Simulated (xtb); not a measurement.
# C4H12N+ (SMILES CCC[NH2+]C) at GFN2-xTB

Aim: the vertical ionisation energy of C4H12N+ at GFN2-xTB, from 2 runs. 

The results are computed with xtb 6.7.1.

3 further runs of the same task are left out: 3 set aside as unsound or not needed.

### Step 1. The molecule

C4H12N+ has 17 atoms, charge +1, and is taken as a singlet. SMILES: `CCC[NH2+]C`. The shape is that of a GFN2-xTB optimisation. This is one conformer, not always the lowest.

Bond lengths: C1–C2 1.526 Å, C2–C3 1.525 Å, C3–N4 1.493 Å, N4–C5 1.476 Å, C1–H6 1.086 Å, C1–H7 1.088 Å, C1–H8 1.090 Å, C2–H9 1.090 Å, C2–H10 1.090 Å, C3–H11 1.091 Å, C3–H12 1.092 Å, N4–H13 1.031 Å, N4–H14 1.026 Å, C5–H15 1.088 Å, C5–H16 1.087 Å, C5–H17 1.089 Å. Some angles: C1–C2–C3 112.6°, C2–C3–N4 111.7°, C3–N4–C5 114.4°, C1–C2–H9 109.1°, C1–C2–H10 110.2°, C3–C2–H9 107.0°, C3–C2–H10 110.9°, C2–C1–H6 109.5°, C2–C1–H7 111.1°, C2–C1–H8 112.6°.

### Step 2. Energy and gradient at GFN2-xTB

The input, mol.xyz:

```xyz
17

C     -1.43032000     0.25246000     1.29486000
C     -0.17628000     0.99650000     0.84499000
C      0.96945000     0.05385000     0.49225000
N      0.57034000    -0.93054000    -0.55738000
C      0.41533000    -0.35415000    -1.90768000
H     -2.14668000     0.96156000     1.69832000
H     -1.19962000    -0.46284000     2.08123000
H     -1.92833000    -0.26250000     0.47354000
H      0.17245000     1.63192000     1.65885000
H     -0.40974000     1.65412000     0.00765000
H      1.83449000     0.61266000     0.13225000
H      1.26205000    -0.50800000     1.38181000
H     -0.32803000    -1.33513000    -0.25513000
H      1.26441000    -1.68498000    -0.59643000
H      0.14203000    -1.13117000    -2.61879000
H     -0.36316000     0.40511000    -1.90456000
H      1.35161000     0.10112000    -2.22578000
```

The run is started by

```console
$ xtb --json --gfn 2 --grad -c 1 -- mol.xyz | tee xtb.out
```

The program printed:

```text
* xtb version 6.7.1
[...]
          :  # basis functions                  32          :
[...]
          :  # electrons                        32          :
[...]
          :  Hamiltonian                  GFN2-xTB          :
[...]
          :  net charge                          1          :
          :  unpaired electrons                  0          :
[...]
   *** convergence criteria satisfied after 9 iterations ***
[...]
         ::                     SUMMARY                     ::
         :::::::::::::::::::::::::::::::::::::::::::::::::::::
         :: total energy             -17.177779455626 Eh    ::
         :: gradient norm              0.000585135716 Eh/a0 ::
         :: HOMO-LUMO gap              9.310845950471 eV    ::
         ::.................................................::
         :: SCC energy               -17.425570383089 Eh    ::
         :: -> isotropic ES            0.100781962753 Eh    ::
         :: -> anisotropic ES         -0.009723136507 Eh    ::
         :: -> anisotropic XC          0.013645487682 Eh    ::
         :: -> dispersion             -0.007629176615 Eh    ::
         :: repulsion energy           0.247790927463 Eh    ::
         :: add. restraining           0.000000000000 Eh    ::
         :: total charge               1.000000000000 e     ::
         :::::::::::::::::::::::::::::::::::::::::::::::::::::
[...]
        16        2.0000           -0.5929547             -16.1351 (HOMO)
        17                         -0.2507874              -6.8243 (LUMO)
[...]
     #   Z          covCN         q      C6AA      α(0)
     1   6 C        3.751    -0.127    22.997     6.839
     2   6 C        3.800    -0.077    21.977     6.675
     3   6 C        3.734    -0.038    21.336     6.592
     4   7 N        3.529    -0.028    21.774     6.930
     5   6 C        3.684    -0.096    22.554     6.800
     6   1 H        0.925     0.080     1.983     2.202
     7   1 H        0.925     0.056     2.251     2.346
     8   1 H        0.925     0.039     2.458     2.452
     9   1 H        0.925     0.088     1.896     2.153
    10   1 H        0.925     0.068     2.109     2.271
    11   1 H        0.924     0.100     1.783     2.088
    12   1 H        0.924     0.096     1.822     2.111
    13   1 H        0.859     0.256     0.859     1.452
    14   1 H        0.859     0.245     0.904     1.490
[...]
     #   Z sym  total        # sym  WBO       # sym  WBO       # sym  WBO
 ---------------------------------------------------------------------------
     1   6 C    3.989 --     2 C    1.019     7 H    0.985     6 H    0.979
                             8 H    0.978
     2   6 C    3.982 --     1 C    1.019     3 C    1.009    10 H    0.971
                             9 H    0.964
     3   6 C    3.908 --     2 C    1.009    12 H    0.967    11 H    0.967
                             4 N    0.926
     4   7 N    3.732 --     5 C    0.962     3 C    0.926    14 H    0.918
                            13 H    0.896
     5   6 C    3.905 --    15 H    0.975    17 H    0.975    16 H    0.972
                             4 N    0.962
     6   1 H    0.994 --     1 C    0.979
     7   1 H    0.997 --     1 C    0.985
     8   1 H    0.998 --     1 C    0.978
[...]
molecular dipole:
                 x           y           z       tot (Debye)
 q only:        0.816      -1.058      -0.859
   full:        0.857      -1.314      -0.849       4.533
molecular quadrupole (traceless):
[...]
          | TOTAL ENERGY              -17.177779455626 Eh   |
          | GRADIENT NORM               0.000585135716 Eh/α |
          | HOMO-LUMO GAP               9.310845950471 eV   |
           -------------------------------------------------
[...]
```

Standard error:

```text
normal termination of xtb
```

Wall time 0.044 s (1 thread of Intel Xeon Platinum 8488C (Sapphire Rapids), shared host).

### Step 3. Doublet [C4H12N]2+ at the same level

The input, detailed.inp:

```
$chrg 2
$spin 1
$end
```

The input, struc.xyz:

```xyz
17
start
C     -1.43032     0.25246     1.29486
C     -0.17628     0.99650     0.84499
C      0.96945     0.05385     0.49225
N      0.57034    -0.93054    -0.55738
C      0.41533    -0.35415    -1.90768
H     -2.14668     0.96156     1.69832
H     -1.19962    -0.46284     2.08123
H     -1.92833    -0.26250     0.47354
H      0.17245     1.63192     1.65885
H     -0.40974     1.65412     0.00765
H      1.83449     0.61266     0.13225
H      1.26205    -0.50800     1.38181
H     -0.32803    -1.33513    -0.25513
H      1.26441    -1.68498    -0.59643
H      0.14203    -1.13117    -2.61879
H     -0.36316     0.40511    -1.90456
H      1.35161     0.10112    -2.22578
```

The run is started by

```console
$ xtb --grad -I detailed.inp -- struc.xyz | tee run.log
```

The program printed, cut to the lines that bear on the results:

```text
* xtb version 6.7.1
[...]
          :  # basis functions                  32          :
[...]
          :  # electrons                        31          :
[...]
          :  Hamiltonian                  GFN2-xTB          :
[...]
          :  net charge                          2          :
          :  unpaired electrons                  1          :
[...]
   *** convergence criteria satisfied after 13 iterations ***
[...]
         ::                     SUMMARY                     ::
         :::::::::::::::::::::::::::::::::::::::::::::::::::::
         :: total energy             -16.472007263740 Eh    ::
         :: gradient norm              0.062442277009 Eh/a0 ::
         :: HOMO-LUMO gap             10.363494661311 eV    ::
         ::.................................................::
         :: SCC energy               -16.719798191203 Eh    ::
         :: -> isotropic ES            0.361745223364 Eh    ::
         :: -> anisotropic ES         -0.032456625069 Eh    ::
         :: -> anisotropic XC          0.015616136174 Eh    ::
         :: -> dispersion             -0.006383577072 Eh    ::
         :: repulsion energy           0.247790927463 Eh    ::
         :: add. restraining           0.000000000000 Eh    ::
         :: total charge               2.000000000000 e     ::
         :::::::::::::::::::::::::::::::::::::::::::::::::::::
[...]
        16        1.0793           -0.8125417             -22.1104 (HOMO)
        17                         -0.4316903             -11.7469 (LUMO)
[...]
molecular dipole:
                 x           y           z       tot (Debye)
 q only:        0.070      -0.407       0.186
   full:        0.058      -0.609       0.255       1.684
molecular quadrupole (traceless):
[...]
          | TOTAL ENERGY              -16.472007263740 Eh   |
          | GRADIENT NORM               0.062442277009 Eh/α |
          | HOMO-LUMO GAP              10.363494661311 eV   |
           -------------------------------------------------
[...]
```

Standard error:

```text
normal termination of xtb
```

Wall time 0.044 s (1 thread of Intel Xeon Platinum 8488C (Sapphire Rapids), shared host).

### Step 4. What came out

At GFN2-xTB:

| quantity | value |
| --- | --- |
| singlet C4H12N+: total energy | -17.17778 Eh |
| singlet C4H12N+: HOMO energy | -16.14 eV |
| singlet C4H12N+: LUMO energy | -6.82 eV |
| singlet C4H12N+: HOMO–LUMO gap | 9.31 eV |
| singlet C4H12N+: dispersion energy | -20.03 kJ/mol |
| singlet C4H12N+: largest force on an atom | 0.017 eV/Å |
| singlet C4H12N+: mean polarisability (D4 model) | 58.5 bohr³ |
| doublet [C4H12N]2+: total energy | -16.47201 Eh |
| doublet [C4H12N]2+: HOMO energy (partly filled) | -22.11 eV |
| doublet [C4H12N]2+: LUMO energy | -11.75 eV |
| doublet [C4H12N]2+: dispersion energy | -16.76 kJ/mol |
| doublet [C4H12N]2+: largest force on an atom | 2.178 eV/Å |
| doublet [C4H12N]2+: mean polarisability (D4 model) | 53.7 bohr³ |
| vertical ionisation energy (to the doublet dication) | 19.205 eV |

In words: The vertical ionisation energy comes to 19.21 eV (443 kcal/mol). No empirical shift is applied, and without it xTB methods put this difference several eV too high.
